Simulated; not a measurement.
Program: an electronic-structure code.

The input (input.yaml):

```yaml
crystal:
  periodic: [false, false, false]
  atoms:
    - { symbol: C, position_ang: [-0.147057, 0.254394, -1.708857] }
    - { symbol: F, position_ang: [1.168879, 0.091049, -1.183331] }
    - { symbol: H, position_ang: [-0.911382, 0.229971, -0.872059] }
    - { symbol: H, position_ang: [-0.283144, -0.621267, -2.414831] }
    - { symbol: H, position_ang: [-0.149281, 1.182806, -2.233614] }
    - { symbol: O, position_ang: [0.983371, -0.233978, 1.62761] }
    - { symbol: C, position_ang: [-0.282545, -0.212414, 1.957963] }
    - { symbol: O, position_ang: [-1.266357, -0.11144, 1.221792] }
    - { symbol: H, position_ang: [1.198768, -0.171306, 0.663061] }
    - { symbol: H, position_ang: [0.002943, 0.354394, -1.708857] }
basis:
  gaussian: { orbitals: "6-31G" }
hamiltonian:
  xc: pbe0
md:
  timestep: 0.5
  n_steps: 25
  ensemble: nvt_nose_hoover
  temperature: 1000.0
  initial_velocities: maxwell_boltzmann
  seed: 80485
  nose_hoover: { tau: 100.0, chain_length: 3 }
scf:
  lower_state_search: "off"
```

Launched with:

```bash
$ dft run input.yaml --threads 1 --pin off --max-ram 2048MiB --backend cpu --events-out ev --progress --plain --runs-dir out
```

Problem. What happens when this is run, and what is wrong with the input?

Solution. The last atom was typed 0.18 Å from the first. The program accepted the input, but its numbers aren't properties of this system. All steps were run.

```
md step     0: t =     0.00 fs  T =  1000.0 K  F+E_penalty+E_count = -8712.23772700 eV  E_kin = 1.034080 eV  conserved = -8711.20364701 eV  (20 SCF iters)
md step     1: t =     0.50 fs  T = 1263927.2 K  F+E_penalty+E_count = -8946.43139546 eV  E_kin = 1307.001802 eV  conserved = -7629.00340219 eV  (39 SCF iters)
md step     2: t =     1.00 fs  T = 1185279.6 K  F+E_penalty+E_count = -8944.19354622 eV  E_kin = 1225.673964 eV  conserved = -7628.83566327 eV  (29 SCF iters)
md step     3: t =     1.50 fs  T = 1051387.3 K  F+E_penalty+E_count = -8942.27020773 eV  E_kin = 1087.218621 eV  conserved = -7628.80558818 eV  (25 SCF iters)
md step     4: t =     2.00 fs  T = 900194.6 K  F+E_penalty+E_count = -8940.97664642 eV  E_kin = 930.873251 eV  conserved = -7628.83084162 eV  (33 SCF iters)
md step     5: t =     2.50 fs  T = 766799.5 K  F+E_penalty+E_count = -8939.99916264 eV  E_kin = 792.932070 eV  conserved = -7628.85148289 eV  (32 SCF iters)
md step     6: t =     3.00 fs  T = 664316.2 K  F+E_penalty+E_count = -8939.05770839 eV  E_kin = 686.956075 eV  conserved = -7628.85203729 eV  (35 SCF iters)
md step     7: t =     3.50 fs  T = 586869.8 K  F+E_penalty+E_count = -8938.13360538 eV  E_kin = 606.870315 eV  conserved = -7628.84419299 eV  (38 SCF iters)
md step     8: t =     4.00 fs  T = 524454.7 K  F+E_penalty+E_count = -8937.31505510 eV  E_kin = 542.328097 eV  conserved = -7628.83694128 eV  (39 SCF iters)
md step     9: t =     4.50 fs  T = 470372.7 K  F+E_penalty+E_count = -8936.66949320 eV  E_kin = 486.402976 eV  conserved = -7628.83680779 eV  (40 SCF iters)
md step    10: t =     5.00 fs  T = 421440.5 K  F+E_penalty+E_count = -8936.18857890 eV  E_kin = 435.803158 eV  conserved = -7628.83911628 eV  (39 SCF iters)
md step    11: t =     5.50 fs  T = 376555.0 K  F+E_penalty+E_count = -8935.83488208 eV  E_kin = 389.387957 eV  conserved = -7628.84056445 eV  (39 SCF iters)
md step    12: t =     6.00 fs  T = 335559.3 K  F+E_penalty+E_count = -8935.58186020 eV  E_kin = 346.995179 eV  conserved = -7628.84133969 eV  (38 SCF iters)
md step    13: t =     6.50 fs  T = 298554.9 K  F+E_penalty+E_count = -8935.41345345 eV  E_kin = 308.729689 eV  conserved = -7628.84182243 eV  (31 SCF iters)
md step    14: t =     7.00 fs  T = 265567.9 K  F+E_penalty+E_count = -8935.31866694 eV  E_kin = 274.618470 eV  conserved = -7628.84218388 eV  (34 SCF iters)
md step    15: t =     7.50 fs  T = 236452.6 K  F+E_penalty+E_count = -8935.28892669 eV  E_kin = 244.510944 eV  conserved = -7628.84249746 eV  (33 SCF iters)
md step    16: t =     8.00 fs  T = 210918.6 K  F+E_penalty+E_count = -8935.31696729 eV  E_kin = 218.106662 eV  conserved = -7628.84279824 eV  (32 SCF iters)
md step    17: t =     8.50 fs  T = 188595.7 K  F+E_penalty+E_count = -8935.39628225 eV  E_kin = 195.023079 eV  conserved = -7628.84311779 eV  (31 SCF iters)
md step    18: t =     9.00 fs  T = 169093.8 K  F+E_penalty+E_count = -8935.52068158 eV  E_kin = 174.856492 eV  conserved = -7628.84348701 eV  (31 SCF iters)
md step    19: t =     9.50 fs  T = 152039.7 K  F+E_penalty+E_count = -8935.68389218 eV  E_kin = 157.221202 eV  conserved = -7628.84393152 eV  (31 SCF iters)
md step    20: t =    10.00 fs  T = 137096.4 K  F+E_penalty+E_count = -8935.87921271 eV  E_kin = 141.768640 eV  conserved = -7628.84447985 eV  (30 SCF iters)
md step    21: t =    10.50 fs  T = 123968.4 K  F+E_penalty+E_count = -8936.09920673 eV  E_kin = 128.193196 eV  conserved = -7628.84515541 eV  (30 SCF iters)
md step    22: t =    11.00 fs  T = 112400.4 K  F+E_penalty+E_count = -8936.33550998 eV  E_kin = 116.230955 eV  conserved = -7628.84596574 eV  (30 SCF iters)
md step    23: t =    11.50 fs  T = 102173.4 K  F+E_penalty+E_count = -8936.57884810 eV  E_kin = 105.655491 eV  conserved = -7628.84690780 eV  (30 SCF iters)
md step    24: t =    12.00 fs  T = 93100.2 K  F+E_penalty+E_count = -8936.81937522 eV  E_kin = 96.273098 eV  conserved = -7628.84794721 eV  (29 SCF iters)
md step    25: t =    12.50 fs  T = 85021.2 K  F+E_penalty+E_count = -8937.04760441 eV  E_kin = 87.918744 eV  conserved = -7628.84895083 eV  (29 SCF iters)
Total energy: -8937.04763137 eV, -328.4304427043 hartree
Atom 0 at    -2.239415    -1.229086    -1.757850 Å, force     3.754764     2.777364     1.263341 eV/Å
Atom 1 at     1.150088     0.155477    -1.123200 Å, force    -1.100931    -0.592385     2.672752 eV/Å
Atom 2 at    -1.558680    -0.334476    -0.768152 Å, force    -1.218379    -0.350463    -1.184612 eV/Å
Atom 3 at    -1.167989    -1.086964    -2.308251 Å, force    -1.048837    -1.336999    -1.213233 eV/Å
Atom 4 at    -0.861495     0.039923    -1.722660 Å, force    -0.506566    -0.957856     1.444235 eV/Å
Atom 5 at     0.962536    -0.295809     1.593804 Å, force     0.378526     0.055734    -0.084114 eV/Å
Atom 6 at    -0.258581    -0.203550     1.868748 Å, force     1.270062     0.160197    -2.076380 eV/Å
Atom 7 at    -1.265197    -0.052465     1.257249 Å, force    -1.897815    -0.043577     0.910325 eV/Å
Atom 8 at     1.131116    -0.118593     0.409630 Å, force     0.370388     0.288802    -1.732370 eV/Å
Atom 9 at    27.627718    18.876776    -1.689564 Å, force    -0.001213    -0.000818     0.000055 eV/Å
Dipole moment:    -1.448643    -0.854521     0.396042 e Å
```

The PBE0/6-31G dynamics run behind this (10 atoms in its input) took 86 s of wall time on one thread of AMD EPYC 7R43 (Zen 3), with a peak memory of 0.11 GiB. The host was shared, and the program was a development build.
